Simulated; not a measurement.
Geometry optimisation, RKS PBE0-D4/6-31G.

input.yaml

```yaml
crystal:
  periodic: [false, false, false]
  atoms:
    - { symbol: C, position_ang: [-1.436, -0.329, 0.4416] }
    - { symbol: "N", position_ang: [-0.4808, 0.7448, 0.5136] }
    - { symbol: C, position_ang: [0.7497, 0.6932, -0.0215] }
    - { symbol: C, position_ang: [1.3033, -0.5611, -0.6997] }
    - { symbol: S, position_ang: [1.795, 2.0042, 0.1384] }
    - { symbol: H, position_ang: [-2.307, -0.0078, 1.0987] }
    - { symbol: H, position_ang: [-1.8207, -0.3369, -0.5957] }
    - { symbol: H, position_ang: [-1.0191, -1.2298, 0.7144] }
    - { symbol: H, position_ang: [-0.7285, 1.6503, 0.9821] }
    - { symbol: H, position_ang: [2.179, -0.4355, -1.2029] }
    - { symbol: H, position_ang: [0.4659, -0.8922, -1.401] }
    - { symbol: H, position_ang: [1.3762, -1.3553, 0.066] }
basis:
  gaussian: { orbitals: "6-31G" }
hamiltonian:
  xc: pbe0
  dispersion: d4
relax:
  f_tol: 0.02
  max_steps: 40
output:
  orbitals: {}
```

Run as:

```bash
$ dft run input.yaml --threads 1 --pin off --max-ram 2048MiB --backend cpu --events-out ev --progress --plain --runs-dir out
```

Q: Where does it end, and by what steps?

A: The forces met the threshold. Limits of this set-up: no polarisation functions. After 6 steps the energy has fallen by 0.519 eV; H12 moved furthest, 0.22 Å.

| step | energy less start (eV) | largest force component (eV/Å) | accepted |
| --- | --- | --- | --- |
| 0 | 0.0000 | 5.559 | yes |
| 1 | -0.4591 | 1.210 | yes |
| 2 | -0.4833 | 0.668 | yes |
| 3 | -0.5020 | 0.669 | yes |
| 4 | -0.5177 | 0.079 | yes |
| 5 | -0.5184 | 0.038 | yes |
| 6 | -0.5185 | 0.006 | yes |

```xyz
12
Properties=species:S:1:pos:R:3
C -1.427 -0.312 0.454
N -0.443 0.758 0.513
C 0.796 0.724 -0.011
C 1.195 -0.542 -0.708
S 1.849 2.063 0.126
H -2.312 -0.002 1.011
H -1.729 -0.528 -0.577
H -1.045 -1.234 0.904
H -0.696 1.619 0.978
H 2.201 -0.436 -1.109
H 0.507 -0.774 -1.531
H 1.179 -1.393 -0.016
```

Whether the end is a true minimum wasn't checked by a vibrational analysis.

Run time: 28 s on 1 thread of Arm Neoverse V2 (shared host), peak memory 0.15 GiB.
